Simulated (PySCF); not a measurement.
Species: C₃H₇P.
SMILES with atom numbers: `[CH2:1]=[CH:2][PH:3][CH3:4]` (hydrogens: H5, H6 on C1; H7 on C2; H8 on P3; H9, H10, H11 on C4)

Computed by this run: PySCF 2.14.0, PBE0-D3(BJ)/def2-SVP geometry optimisation, gas phase; density fitting, grid level 1; the optimiser is geomeTRIC in internal coordinates, started from a GFN2-xTB structure with every atom displaced at random (about 0.01 Å).

Step 0: E = -12500.4001 eV
```
atom  x, y, z in Å  |  force x, y, z in eV/Å
C1      1.9793   -0.1826   -0.6215   -1.605   1.866   0.191
C2      0.9682   -0.3385    0.2382    0.334   0.436  -0.092
P3     -0.2778    0.9190    0.6909    0.777  -0.117   0.447
C4     -1.7407   -0.0187    0.1842   -1.559   0.271   1.277
H5      2.0746    0.7608   -1.1777    0.077  -0.128  -0.001
H6      2.6854   -0.9200   -0.8268    1.441  -1.583  -0.274
H7      0.8972   -1.2639    0.7949   -0.082  -0.525   0.298
H8     -0.1278    1.6694   -0.4886    0.029   0.394  -0.356
H9     -1.6553   -0.4576   -0.7795    0.118  -0.586  -1.251
H10    -2.6256    0.6564    0.1971    0.287  -0.210  -0.054
H11    -1.9712   -0.8120    0.9258    0.184   0.183  -0.186
```

Step 1: E = -12500.5345 eV
```
atom  x, y, z in Å  |  force x, y, z in eV/Å
C1      1.9802   -0.1663   -0.6362    0.503  -0.436  -0.192
C2      1.0055   -0.3271    0.2583   -0.265  -0.100   0.133
P3     -0.2714    0.8955    0.7093    0.023   0.054  -0.102
C4     -1.8046   -0.0182    0.1828    0.268  -0.091  -0.348
H5      2.0756    0.7361   -1.2461   -0.033   0.069  -0.022
H6      2.7418   -0.9543   -0.8066   -0.306   0.352   0.117
H7      0.9626   -1.2604    0.8422    0.043   0.095  -0.046
H8     -0.1165    1.7236   -0.4515   -0.034  -0.046   0.100
H9     -1.7186   -0.4580   -0.8299   -0.035   0.131   0.227
H10    -2.6593    0.6675    0.2147   -0.102   0.070   0.020
H11    -1.9890   -0.8260    0.9001   -0.062  -0.098   0.112
```

Q: Estimate the geometry and energy of step 2. (The exact step hangs on the optimiser's Hessian estimate; all steps are aligned on step 1, rigid shifts and turns removed.)

A: E = -12500.5428 eV, largest force 0.098 eV/Å
```
atom  x, y, z in Å  |  force x, y, z in eV/Å
C1      1.9842   -0.1791   -0.6422    0.055   0.014  -0.020
C2      1.0012   -0.3324    0.2495   -0.034  -0.034   0.026
P3     -0.2697    0.8927    0.7066    0.023  -0.047  -0.046
C4     -1.8015   -0.0175    0.1795    0.027  -0.015  -0.024
H5      2.0625    0.7232   -1.2581    0.024  -0.007  -0.012
H6      2.7583   -0.9434   -0.7846   -0.083   0.051   0.015
H7      0.9692   -1.2547    0.8453    0.013   0.004   0.023
H8     -0.1261    1.7280   -0.4440    0.004   0.004   0.003
H9     -1.7242   -0.4410   -0.8330   -0.007   0.025   0.026
H10    -2.6585    0.6710    0.2245   -0.009  -0.012   0.013
H11    -1.9890   -0.8343    0.8935   -0.013   0.017  -0.005
```

The energy changes by -0.0083 eV. The first-order estimate −F·Δx gives -0.0162 eV and the mean of the old and new forces, exact on a quadratic surface, -0.0084 eV. The step makes an angle of 73° with the force vector and moves no atom by more than 0.030 Å.

The cost below is that of the whole optimisation. The run took 16 s on one thread, Arm Neoverse V1 (aarch64) (shared host), and the process peaked at 0.39 GiB of memory.
